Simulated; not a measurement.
Input file for the program: R-wB97M-V/def2-TZVPPD on SiH4 (SMILES [SiH4]) with ghost functions, monomers drawn apart or pushed together. Files ending in .json are basis or fitting sets from the Basis Set Exchange.

Input:
```yaml
crystal:
  periodic: [false, false, false]
  atoms:
    - {symbol: Si, position_ang: [-0.18064048, -0.03076817, 0.10956112]}
    - {symbol: H, position_ang: [-0.64126556, -1.42512559, 0.28734278]}
    - {symbol: H, position_ang: [-1.04138539, 0.88637235, 0.88805706]}
    - {symbol: H, position_ang: [-0.26707869, 0.32864671, -1.32622388]}
    - {symbol: H, position_ang: [1.22299109, 0.09719007, 0.55753173]}
basis:
  gaussian:
    orbitals: def2-TZVPPD.json
    ghost_atoms:
      - {symbol: C, position_ang: [0.06514673, -1.26572125, 3.14979710]}
      - {symbol: C, position_ang: [0.09974608, 0.01494821, 3.37225728]}
      - {symbol: C, position_ang: [0.13233697, 1.29704301, 3.58153058]}
      - {symbol: H, position_ang: [0.94827827, -1.80431652, 2.82591529]}
      - {symbol: H, position_ang: [-0.84725797, -1.83589841, 3.28034536]}
      - {symbol: H, position_ang: [0.37381236, 1.70375757, 4.55664497]}
      - {symbol: H, position_ang: [-0.08201552, 1.99925302, 2.78406833]}
hamiltonian:
  xc: {name: wB97M-V}
scf: {lower_state_search: off}
```

Output:

```
Functional definition: wB97M-V
[...]
these checks for a lower state are left out or cut short: stability, starts, cluster_reference, orbital_swaps, neighbouring_geometries, increment
integrals: 0.30 GiB planned
1222 factors; their error is unknown
integrals: 0.33 GiB planned
414 factors; integrals over basis functions are off by at most 4.1e-5 eV
mean field: 1.68 GiB planned
mean field evaluation 1: about -7941.3966 eV, gradient 6.3e0 eV
mean field evaluation 2: about -7941.5331 eV, gradient 1.1e0 eV
mean field evaluation 4: about -7941.5475 eV, gradient 3.8e-1 eV
mean field evaluation 8: about -7941.5500 eV, gradient 2.3e-2 eV
mean field -7941.54998797 eV, -291.8465790821 hartree, gradient 4.5e-6 eV, S^2 0.000000; 0 other end points of the search recorded, 0 dependent functions left out
reference -7941.55003915 eV, -291.8465809629 hartree; 9, 9 occupied and 286, 286 virtual orbitals, 1222 factors
Total energy: -7941.55003915 eV, -291.8465809629 hartree
Checks for a lower state left out: stability, starts, cluster_reference, orbital_swaps, neighbouring_geometries, increment
```

The run converged.

Cost: around 8 core-seconds (rough).
